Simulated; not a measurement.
Born–Oppenheimer molecular dynamics of C2H5NS (9 atoms, charge 0, multiplicity 1). It starts at the highest image of a converged band. Of that band: Neighbouring images differ by up to 1.8 eV, so the band resolves the path poorly. A vibrational analysis at the climbing image gives one clearly imaginary mode, 1749i cm⁻¹: a first-order saddle point.

Method: RKS B3LYP-D4/6-31G.

| Quantity | Value |
| --- | --- |
| ensemble | NVE (velocity Verlet) |
| time step | 0.5 fs |
| steps asked | 200 |
| starting velocities drawn for | 300 K |
| seed | 6657 |

First frame:

```xyz
9
Properties=species:S:1:pos:R:3
C -0.130 1.617 -0.069
N -0.256 0.368 -0.418
C 0.527 -0.752 -0.012
S -0.305 -2.390 -0.065
H 0.513 1.915 0.760
H -0.663 2.375 -0.628
H 1.298 -0.625 0.747
H 0.199 -0.269 -1.320
H -1.184 -2.239 1.004
```

(1) How far do the bonds stretch over the last three quarters of this one trajectory? (Pairs bonded in most of those frames.)

## Answers

(1) 
| bond | mean (Å) | spread (Å) | shortest | longest |
| --- | --- | --- | --- | --- |
| C1–N2 | 1.290 | 0.028 | 1.24 | 1.34 |
| C1–H5 | 1.107 | 0.015 | 1.08 | 1.13 |
| C1–H6 | 1.101 | 0.010 | 1.08 | 1.12 |
| N2–C3 | 1.484 | 0.065 | 1.37 | 1.57 |
| C3–S4 | 1.994 | 0.153 | 1.71 | 2.22 |
| C3–H7 | 1.111 | 0.044 | 1.01 | 1.22 |
| C3–H8 | 1.155 | 0.122 | 0.94 | 1.39 |
| S4–H9 | 1.400 | 0.064 | 1.28 | 1.52 |

Mean temperature of the second half: 1723 K. The conserved energy stayed within 1.3 meV per atom of its start (net change 0.16 meV per atom), so the integration is sound. The system heated up, since it started high on the potential surface and ran downhill. A run of 0.1 ps of so small a system gives no equilibrium averages. The orbitals stay closed-shell, which can raise the energy where a bond breaks towards radicals; this wasn't checked here. Limits of this set-up: no polarisation functions.

The run took 6 min on 1 thread of Arm Neoverse V2, on a shared host, peak memory 0.22 GiB.
